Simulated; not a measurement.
Input for the program: R-CCSD(T)/aug-cc-pVDZ on NH3 (SMILES N) with ghost functions, monomers drawn apart or pushed together.

Input:
```yaml
crystal:
  periodic: [false, false, false]
  atoms:
    - {symbol: N, position_ang: [0.13133857, 0.57687964, 3.36972091]}
    - {symbol: H, position_ang: [0.16446635, -0.13529788, 4.09016658]}
    - {symbol: H, position_ang: [0.76046316, 1.32604167, 3.63475629]}
    - {symbol: H, position_ang: [-0.81312239, 0.94656668, 3.32464402]}
basis:
  gaussian:
    orbitals: aug-cc-pVDZ
    ghost_atoms:
      - {symbol: O, position_ang: [-1.43535024, 0.34289943, 0.81499324]}
      - {symbol: Ge, position_ang: [0.22156485, -0.32738195, 0.64327739]}
      - {symbol: F, position_ang: [0.08598138, -0.82233042, -1.06960587]}
      - {symbol: H, position_ang: [-1.88854647, 0.24213310, -0.03012391]}
      - {symbol: H, position_ang: [0.46127241, -1.67957480, 1.31938387]}
      - {symbol: H, position_ang: [1.34648924, 0.70733802, 0.55929842]}
magnetization: {spin_polarized: false}
correlation: {method: ccsd_t, electrons: outside_noble_gas}
scf: {lower_state_search: off}
```

Output:

```
WARN dft: RAYON_NUM_THREADS=1 ignored (pool sized by the plan → 1); use --threads N
Functional definition: HF
these checks for a lower state are left out or cut short: stability, starts, cluster_reference, orbital_swaps, neighbouring_geometries, increment
integrals: 0.42 GiB planned
1180 factors; integrals over basis functions are off by at most 9.9e-4 eV
mean field: 0.29 GiB planned
mean field evaluation 1: about -1527.4422 eV, gradient 3.1e1 eV
mean field evaluation 2: about -1527.4419 eV, gradient 3.1e1 eV
mean field evaluation 4: about -1529.4225 eV, gradient 1.6e0 eV
mean field evaluation 8: about -1529.4340 eV, gradient 6.2e-4 eV
mean field -1529.43395307 eV, -56.2056610879 hartree, gradient 2.5e-6 eV, S^2 0.000000; 0 other end points of the search recorded, 0 dependent functions left out
1 core orbitals not correlated
reference -1529.43395307 eV, -56.2056610879 hartree; 4, 4 occupied and 154, 154 virtual orbitals, 1180 factors
second order -5.44321588 eV of doubles, -0.00000000 eV of singles
coupled cluster: 1.42 GiB planned
cycle   1  -5.69967105 eV  change   -2.6e-1 eV  update   4.4e-2
cycle   2  -5.82495048 eV  change   -1.3e-1 eV  update   1.3e-2
cycle   3  -5.85067218 eV  change   -2.6e-2 eV  update   5.6e-3
cycle   4  -5.85004674 eV  change    6.3e-4 eV  update   1.3e-3
cycle   5  -5.84997432 eV  change    7.2e-5 eV  update   5.2e-4
cycle   6  -5.84999508 eV  change   -2.1e-5 eV  update   1.6e-4
cycle   7  -5.84994976 eV  change    4.5e-5 eV  update   6.5e-5
cycle   8  -5.84993497 eV  change    1.5e-5 eV  update   2.7e-5
cycle   9  -5.84993376 eV  change    1.2e-6 eV  update   1.1e-5
cycle  10  -5.84993265 eV  change    1.1e-6 eV  update   3.9e-6
perturbative correction -0.15071708 eV, -0.0055387505 hartree
Total energy: -1535.43460281 eV, -56.4261808982 hartree
Checks for a lower state left out: stability, starts, cluster_reference, orbital_swaps, neighbouring_geometries, increment
```

The calculation finished and met its thresholds.

Cost: about 12 core-seconds (a rough figure).
